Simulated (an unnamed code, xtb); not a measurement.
**C3H4FNO: which of two isomers lies lower**

Structure X: `O=CN/C=C\F`, a singlet. Structure Y: `C=C(F)C(N)=O`, a singlet. Both are isolated molecules in the gas phase, relaxed with PBE-D3(BJ)/def2-SVP, each in the lowest conformer that the search found.

Runs give these differences E(Y) − E(X): GFN2-xTB +0.9 kcal/mol; HF/STO-3G −2.7 kcal/mol (at GFN2-xTB geometries); r2SCAN-D4/def2-SVP −9.1 kcal/mol (at GFN2-xTB geometries).

Problem. Estimate which is lower in electronic energy at CCSD(T)/def2-SVP + ΔMP2/def2-TZVPP, and by roughly how much.

Solution. The CCSD(T)/def2-SVP + ΔMP2/def2-TZVPP calculation puts structure Y lower, by 9.3 kcal/mol.

Level by level:

```tsv
level	geometry	E(Y) − E(X) (kcal/mol)	departure from the last row (kcal/mol)	job, with rough time for the two
GFN2-xTB	GFN2-xTB	+0.9	+10.2	optimisation
HF/STO-3G	GFN2-xTB	−2.7	+6.6	single point, 0.32 s
r2SCAN-D4/def2-SVP	GFN2-xTB	−9.1	+0.2	single point, 3.5 s
PBE-D3(BJ)/def2-SVP	PBE-D3(BJ)/def2-SVP	−7.3	+2.0	optimisation, 20 s
HF/def2-SVP	PBE-D3(BJ)/def2-SVP	−8.6	+0.7	part of the CCSD(T) run
MP2/def2-SVP	PBE-D3(BJ)/def2-SVP	−8.9	+0.4	part of the CCSD(T) run
CCSD(T)/def2-SVP	PBE-D3(BJ)/def2-SVP	−8.5	+0.8	single point
CCSD(T)/def2-SVP + ΔMP2/def2-TZVPP	PBE-D3(BJ)/def2-SVP	−9.3		single point, 39 s
```

As drawn, Y has 1 C–C, 1 N–H in place of 1 C–N, 1 C–H.

GFN2-xTB puts the two in the other order. The largest departure from CCSD(T)/def2-SVP + ΔMP2/def2-TZVPP is that of GFN2-xTB, 10.2 kcal/mol. The last row adds to CCSD(T) the change of the MP2 difference between the two basis sets, here −0.8 kcal/mol.

With harmonic frequencies from PBE-D3(BJ)/def2-SVP (ideal gas, rigid rotor, one conformer each, 298.15 K, 1 atm): on the last row, ΔE + ΔZPE = −9.8, ΔH = −9.7, ΔG = −9.6 kcal/mol.

The correlated steps freeze 6 core orbitals. Codes used: unnamed code, xtb 6.7.1; the last row on 2 threads of Arm Neoverse V1 on a shared host.
